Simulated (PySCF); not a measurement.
## Computed spin Hamiltonian

Compound: C5H6F (doublet state).
Structure used (GFN2-xTB), in Å, numbered top down from 1:
```
atom  x, y, z in Å
C1     1.613    0.089   -0.600
C2     0.519    0.128    0.352
F3     0.960    0.561    1.588
C4    -0.358   -1.127    0.440
C5    -1.458   -0.503    0.035
C6    -0.814    0.848   -0.084
H7     2.618    0.253   -0.271
H8     1.415   -0.176   -1.619
H9    -0.097   -2.130    0.716
H10   -2.467   -0.818   -0.153
H11   -0.792    1.291   -1.078
H12   -1.139    1.583    0.648
```

The hyperfine couplings belong to this conformer and change with its torsions.

The species is `[CH2][C@]1(F)C=CC1` [radical].

Computed, not measured: UKS B3LYP, pcH-1 on C F H, non-relativistic, mean-field spin-orbit, GIAO in PySCF. One conformer (not necessarily the lowest) at the GFN2-xTB geometry, without solvent, vibrations or thermal averaging. The geometry wasn't refined by DFT: couplings that depend on bond lengths, twists or pyramidal angles can differ widely from those at the functional's own minimum. The SCF solution wasn't tested for stability.

| Quantity | Value |
| --- | --- |
| g1, g2, g3 | 2.00214, 2.00264, 2.00275 |
| g_iso | 2.00251 |
| Form of g | rhombic: the two nearest values differ by 18 % of g3 − g1 |
| ⟨S²⟩ | 0.7538 (exact 0.7500) |
| HOMO–LUMO gap, α and β orbitals | 5.63, 5.47 eV |
| Total energy | -293.87864 Eh |

Hyperfine couplings atom by atom, in mT; T1 to T3 are the principal values of the dipolar part; ρ(0) is the spin density at the nucleus (MHz turned into mT with g_iso):

```json
{"atom": "C1", "isotope": "13C", "a_iso": "3.01", "T1": "-2.84", "T2": "-2.81", "T3": "5.65", "Mulliken spin population": "1.05", "ρ(0) (bohr⁻³)": "0.0751"}
{"atom": "C2", "isotope": "13C", "a_iso": "-1.50", "T1": "-0.08", "T2": "-0.04", "T3": "0.11", "Mulliken spin population": "-0.08", "ρ(0) (bohr⁻³)": "-0.0373"}
{"atom": "F3", "isotope": "19F", "a_iso": "-0.35", "T1": "-0.31", "T2": "-0.15", "T3": "0.46", "Mulliken spin population": "0.00", "ρ(0) (bohr⁻³)": "-0.0023"}
{"atom": "C4", "isotope": "13C", "a_iso": "3.04", "T1": "-0.23", "T2": "-0.21", "T3": "0.45", "Mulliken spin population": "0.05", "ρ(0) (bohr⁻³)": "0.0758"}
{"atom": "C5", "isotope": "13C", "a_iso": "-0.10", "T1": "-0.08", "T2": "-0.01", "T3": "0.09", "Mulliken spin population": "0.02", "ρ(0) (bohr⁻³)": "-0.0024"}
{"atom": "C6", "isotope": "13C", "a_iso": "2.52", "T1": "-0.24", "T2": "-0.20", "T3": "0.44", "Mulliken spin population": "0.05", "ρ(0) (bohr⁻³)": "0.0629"}
{"atom": "H7", "isotope": "1H", "a_iso": "-2.27", "T1": "-1.38", "T2": "0.00", "T3": "1.38", "Mulliken spin population": "-0.05", "ρ(0) (bohr⁻³)": "-0.0142"}
{"atom": "H8", "isotope": "1H", "a_iso": "-2.18", "T1": "-1.36", "T2": "-0.02", "T3": "1.38", "Mulliken spin population": "-0.04", "ρ(0) (bohr⁻³)": "-0.0137"}
{"atom": "H9", "isotope": "1H", "a_iso": "0.01", "T1": "-0.16", "T2": "-0.06", "T3": "0.22", "Mulliken spin population": "0.00", "ρ(0) (bohr⁻³)": "0.0001"}
{"atom": "H10", "isotope": "1H", "a_iso": "-0.07", "T1": "-0.07", "T2": "-0.03", "T3": "0.10", "Mulliken spin population": "0.00", "ρ(0) (bohr⁻³)": "-0.0004"}
{"atom": "H11", "isotope": "1H", "a_iso": "-0.09", "T1": "-0.21", "T2": "-0.07", "T3": "0.27", "Mulliken spin population": "0.00", "ρ(0) (bohr⁻³)": "-0.0005"}
{"atom": "H12", "isotope": "1H", "a_iso": "0.44", "T1": "-0.13", "T2": "-0.06", "T3": "0.18", "Mulliken spin population": "0.01", "ρ(0) (bohr⁻³)": "0.0028"}
```

The Mulliken spin populations are largest on C1 (+1.05) and C2 (-0.08). No atom but C1 exceeds +0.15. The angles at C1 add up to 359.8°, so it is planar; its axial dipolar tensor and the negative couplings of its protons fit spin in a p orbital normal to that plane.

Axes: g2 points within 15° of the C1–C2 bond.

Under fast tumbling the dipolar parts average out, and these isotropic splittings remain: 2 × 1H (H7/H8, I = 1/2, 3 lines) with 2.22 mT, 1 × 1H (H12, I = 1/2, 2 lines) with 0.44 mT, 1 × 19F (F3, I = 1/2, 2 lines) with 0.35 mT, 1 × 1H (H11, I = 1/2, 2 lines) with 0.09 mT and 1 × 1H (H10, I = 1/2, 2 lines) with 0.07 mT.

Class means assume fast exchange of nuclei equivalent by connectivity; if that motion is slow, each nucleus keeps its own coupling.

The 13C coupling of C4 (85.2 MHz) shows only in satellite lines or after enrichment, since that isotope makes up about 1.07 % of natural carbon.

Examples of negative spin density at the nucleus (bohr⁻³): C2 (-0.0373), H7/H8 (-0.0139) and C5 (-0.0024).

Time: 48 s (grids of density and orbitals included); peak memory 0.84 GiB. Hardware: one thread, Arm Neoverse N1 (aarch64), shared host with 64 logical CPUs at a one-minute load of 48.
